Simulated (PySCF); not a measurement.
Compound: 1-chloro-2,2-dimethylpropane, C5H11Cl.
Cartesian coordinates in Å at the PBE0-D3(BJ)/def2-SVP level; atoms count from 1:
```
atom  x, y, z in Å
C1    -0.441   -1.200    0.880
C2    -0.011   -0.028   -0.007
C3    -1.178    0.407   -0.892
C4     1.180   -0.444   -0.871
C5     0.390    1.106    0.940
Cl6    0.943    2.592    0.104
H7    -0.748   -2.057    0.261
H8     0.381   -1.536    1.532
H9    -1.294   -0.928    1.522
H10   -0.899    1.273   -1.511
H11   -1.482   -0.412   -1.561
H12   -2.053    0.691   -0.285
H13    1.529    0.396   -1.490
H14    0.900   -1.273   -1.539
H15    2.024   -0.782   -0.249
H16   -0.459    1.404    1.571
H17    1.218    0.792    1.593
```

The closed-shell ground state was solved at several levels (PySCF, density fitting, gas phase, non-relativistic).

| level | basis functions | total energy (Eh) | HOMO (eV) | LUMO (eV) | gap (eV) | dipole (D) |
| --- | --- | --- | --- | --- | --- | --- |
| PBE0/pcSseg-1 | 164 | -656.9257 | -8.29 | 0.88 | 9.17 | 2.11 |
| wB97X-D/pcSseg-1 | 164 | -657.2584 | -10.22 | 2.67 | 12.89 | 2.17 |

Question: What might CAM-B3LYP/def2-SVPD (215 basis functions) give for the same quantities?

Answer: Total energy -656.9875 Eh, HOMO -9.73 eV, LUMO 1.14 eV, gap 10.87 eV, dipole 2.10 D.

Question: Over all these levels, which gives the widest orbital gap and which the narrowest?

Answer: wB97X-D/pcSseg-1 (range-separated hybrid) has the widest, 12.89 eV, and PBE0/pcSseg-1 (global hybrid, 25 % exact exchange) the narrowest, 9.17 eV. The two share the basis. From the narrowest to the widest the HOMO moves by -1.93 eV and the LUMO by +1.79 eV.

Question: How far do the dipole and the HOMO energy spread over the levels?

Answer: The dipole runs from 2.10 to 2.17 D (mean 2.13 D) and the HOMO from -10.22 to -8.29 eV.

wB97X-D is run here without its empirical dispersion term; that term would change no orbital, density or response property at a fixed geometry.

Wall-clock times with 17 atoms in the input: wB97X-D/pcSseg-1 NMR shielding, 23 s on one thread of Arm Neoverse V1; PBE0/pcSseg-1 NMR shielding, 24 s on one thread of Arm Neoverse V1; TDDFT CAM-B3LYP/def2-SVPD, 1.9 min on one thread (processor not recorded). The times give a sense of scale, and aren't a controlled comparison. Some hosts were shared, so the times are rough.
